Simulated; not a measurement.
Job for the program: R-wB97X-V/def2-TZVPPD on CHN (SMILES C#N) with ghost functions, monomers drawn apart or pushed together. Files ending in .json are basis or fitting sets from the Basis Set Exchange.

Input:
```yaml
crystal:
  periodic: [false, false, false]
  atoms:
    - {symbol: C, position_ang: [1.10801620, -0.16739859, 1.03910764]}
    - {symbol: N, position_ang: [0.22939679, 0.01627081, 1.74955533]}
    - {symbol: H, position_ang: [1.92702125, -0.33863846, 0.37684495]}
basis:
  gaussian:
    orbitals: def2-TZVPPD.json
    ghost_atoms:
      - {symbol: I, position_ang: [-2.55987831, 0.61745193, 4.01602324]}
      - {symbol: H, position_ang: [-1.32021532, 0.34763390, 3.00654024]}
hamiltonian:
  xc: {name: wB97X-V}
scf: {lower_state_search: off}
```

Problem. What total energy does the run end on?

Solution. -93.4302 hartree.
